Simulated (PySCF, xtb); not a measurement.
Donors bound to Ga(CH3)3. All species are isolated molecules in the gas phase. One relaxed conformer stands for each flexible species; it need not be the lowest. Strings in code marks are SMILES.

Quantity: electronic binding energy of the ligand (relaxed singlet parts, no counterpoise or zero-point term), in eV.

Level 1: M06-2X/def2-TZVP // PBE0-D3(BJ)/def2-SVP (PySCF)
Level 2: PBE-D3(BJ)/def2-TZVP // PBE0-D3(BJ)/def2-SVP (PySCF)
Level 3: GFN2-xTB (xtb)

```json
[
 {"species": "N(CH3)3: [Ga(CH3)3(N(CH3)3)]", "level 1": "1.13", "level 2": "0.92", "level 3": "0.98"},
 {"species": "H2S: [Ga(CH3)3(H2S)]", "level 1": "0.399", "level 2": "0.394", "level 3": "0.49"},
 {"species": "CH3CN: [Ga(CH3)3(CH3CN)]", "level 1": "0.56", "level 2": "0.48", "level 3": "0.83"},
 {"species": "O(CH3)2: [Ga(CH3)3(O(CH3)2)]", "level 1": "0.74", "level 2": "0.55", "level 3": "0.88"},
 {"species": "S(CH3)2: [Ga(CH3)3(S(CH3)2)]", "level 1": "0.67", "level 2": "0.67", "level 3": "0.65"},
 {"species": "pyridine: [Ga(CH3)3(pyridine)]", "level 1": "0.96", "level 2": "0.85", "level 3": "1.09"},
 {"species": "NH3: [Ga(CH3)3(NH3)]", "level 1": "0.91", "level 2": "0.80", "level 3": "0.86"},
 {"species": "H2O: [Ga(CH3)3(H2O)]", "level 1": "0.61", "level 2": "0.50", "level 3": "0.83"}
]
```
